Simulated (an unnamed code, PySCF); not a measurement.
System: tin atom, Sn, charge 0, multiplicity 3.

Property: singlet-triplet gap (E(singlet) - E(triplet); the singlet is one closed-shell determinant, which may describe it poorly; each state is the SCF solution reached for its spin; for the singlet the Hartree-Fock reference is unstable and T1 is 0.017), in kcal/mol. Valence correlation only, unless marked. Open shells are spin-unrestricted. No spin-orbit coupling. The frozen core is the preceding noble-gas configuration, with the filled d and f shells of earlier blocks. In def2 rows, elements after Kr have scalar-relativistic effective core potentials. Basis-set limits of correlation are two-point, X^-3; Hartree-Fock from the larger set.

```csv
level,program,singlet-triplet gap (kcal/mol)
SVWN5/def2-TZVPD,unnamed code,22.0
M06-2X/def2-TZVPD,PySCF,(withheld)
SCS-MP2/def2-QZVPPD,unnamed code,21.9
"CCSD(T)/CBS(def2-TZVPPD,def2-QZVPPD)",unnamed code,(withheld)
```

Task: Complete the blanks.

Result: 
- M06-2X/def2-TZVPD, singlet-triplet gap (kcal/mol): 27.2
- CCSD(T)/CBS(def2-TZVPPD,def2-QZVPPD), singlet-triplet gap (kcal/mol): 16.7

The unnamed code is an electronic-structure program.
